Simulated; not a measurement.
LuIO:
```xyz
6
Lattice="3.8482 0.0000 0.0000 0.0000 3.8482 0.0000 0.0000 0.0000 9.2918" Properties=species:S:1:pos:R:3 pbc="T T T"
Lu     0.0000     1.9241     3.5844
Lu     1.9241     0.0000     5.7074
I      1.9241     0.0000     1.6957
I      0.0000     1.9241     7.5960
O      0.0000     0.0000     4.6459
O      1.9241     1.9241     4.6459
```

Plane-wave PAW r²SCAN+D4 gives a gap of 3.67 eV without spin–orbit coupling, maximum on the Γ–X line, 79 % of the way from Γ, minimum at M.

### Question
What happens when spin–orbit coupling is switched on?

### Answer
The gap shrinks by 0.18 eV, to 3.49 eV; maximum at Γ, minimum on the M–Γ line, 9 % of the way from M.

Space group P4/nmm. A phase with this formula and space group has been measured at room temperature (as given in COD 2216822: Acta Crystallographica Section E 63, i193 (2007)). Symmetry was held in the r²SCAN+D4 relaxation; its stability against distortions is not shown here.

Potentials: the later of the program's two PAW sets.
